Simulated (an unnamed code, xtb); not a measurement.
# C4H8S2: which of two isomers lies lower

Structure a is `S[C@@H]1CCSC1`, a singlet and structure b is `CCSC(C)=S`, a singlet. Both are isolated molecules in the gas phase, relaxed with B3LYP-D3(BJ)/def2-SVP; each stands in its lowest conformer found.

a (Å):

```yaml
atoms:
  - { symbol: C, position_ang: [1.0050, 0.1270, -1.1510] }
  - { symbol: C, position_ang: [-0.1807, -0.8089, -0.9048] }
  - { symbol: C, position_ang: [0.0382, -2.0287, -1.8008] }
  - { symbol: C, position_ang: [2.2638, -0.7312, -1.0132] }
  - { symbol: S, position_ang: [1.1108, 1.5451, 0.0159] }
  - { symbol: S, position_ang: [1.8625, -2.3484, -1.8039] }
  - { symbol: H, position_ang: [-0.0154, 2.1660, -0.4049] }
  - { symbol: H, position_ang: [0.9564, 0.5249, -2.1767] }
  - { symbol: H, position_ang: [-1.1427, -0.3159, -1.1185] }
  - { symbol: H, position_ang: [-0.1844, -1.1036, 0.1568] }
  - { symbol: H, position_ang: [-0.4851, -2.9218, -1.4309] }
  - { symbol: H, position_ang: [-0.2923, -1.8361, -2.8329] }
  - { symbol: H, position_ang: [2.5118, -0.8885, 0.0489] }
  - { symbol: H, position_ang: [3.1325, -0.2814, -1.5132] }
```

b (Å):

```
atom    x (Å)   y (Å)    z (Å)
   C  -0.5054  1.8830   2.6881
   C  -0.3007  3.0125   1.6867
   C   1.0232  1.8106  -0.4894
   C   0.9871  1.2465  -1.8907
   S  -0.5269  2.4972  -0.0490
   S   2.3610  1.7368   0.4591
   H  -1.5137  1.4495   2.6065
   H  -0.3764  2.2642   3.7144
   H   0.2357  1.0870   2.5276
   H  -1.0275  3.8270   1.8283
   H   0.7169  3.4275   1.7541
   H   1.9530  1.4182  -2.3853
   H   0.1751  1.6775  -2.4968
   H   0.8307  0.1562  -1.8351
```

**Question.** Estimate E(b) − E(a) at the level CCSD(T)/def2-SVP + ΔMP2/def2-TZVPP.

**Answer.** Calculated at CCSD(T)/def2-SVP + ΔMP2/def2-TZVPP: E(b) − E(a) = +4.6 kcal/mol, so structure a lies lower.

Level by level:

| level | geometry | E(b) − E(a) (kcal/mol) | departure from the last row (kcal/mol) | job, with rough time for the two |
| --- | --- | --- | --- | --- |
| GFN2-xTB | GFN2-xTB | +10.1 | +5.5 | optimisation |
| HF/STO-3G | GFN2-xTB | +32.3 | +27.7 | single point, 0.36 s |
| r2SCAN-D4/def2-SVP | GFN2-xTB | +0.3 | −4.3 | single point, 3.6 s |
| B3LYP-D3(BJ)/def2-SVP | B3LYP-D3(BJ)/def2-SVP | +0.1 | −4.5 | optimisation, 68 s |
| HF/def2-SVP | B3LYP-D3(BJ)/def2-SVP | +6.3 | +1.7 | part of the CCSD(T) run |
| MP2/def2-SVP | B3LYP-D3(BJ)/def2-SVP | +3.4 | −1.2 | part of the CCSD(T) run |
| CCSD(T)/def2-SVP | B3LYP-D3(BJ)/def2-SVP | +3.5 | −1.1 | single point |
| CCSD(T)/def2-SVP + ΔMP2/def2-TZVPP | B3LYP-D3(BJ)/def2-SVP | +4.6 |  | single point, 47 s |

As drawn, b has 1 C=S, 1 C–H in place of 1 C–S, 1 C–C, 1 S–H. Structure a has a 5-membered ring, b no ring.

r2SCAN-D4/def2-SVP, B3LYP-D3(BJ)/def2-SVP find them nearly level. The largest departure from CCSD(T)/def2-SVP + ΔMP2/def2-TZVPP is that of HF/STO-3G, 27.7 kcal/mol. The last row adds to CCSD(T) the change of the MP2 difference between the two basis sets, here +1.1 kcal/mol.

With thermal terms from frequencies at re-optimised GFN2-xTB minima (ideal gas, soft modes damped towards free rotors, one conformer each, 298.15 K, 1 atm): the zero-point term adds 0.0 kcal/mol; ΔH is +5.5 and ΔG +3.4 kcal/mol.

The correlated steps freeze 14 core orbitals. Mirror images aren't counted in ΔG. Programs: unnamed code, xtb 6.7.1; the last row on 4 threads of Arm Neoverse V1 on a shared host.

Wall-clock times with 14 atoms in the input: unnamed code (10 runs), 0.18 to 58 s each. They ran on 4 threads of Arm Neoverse V1. Each time covers all that its run computed. The machines were shared with other jobs. The unnamed code was a development build.
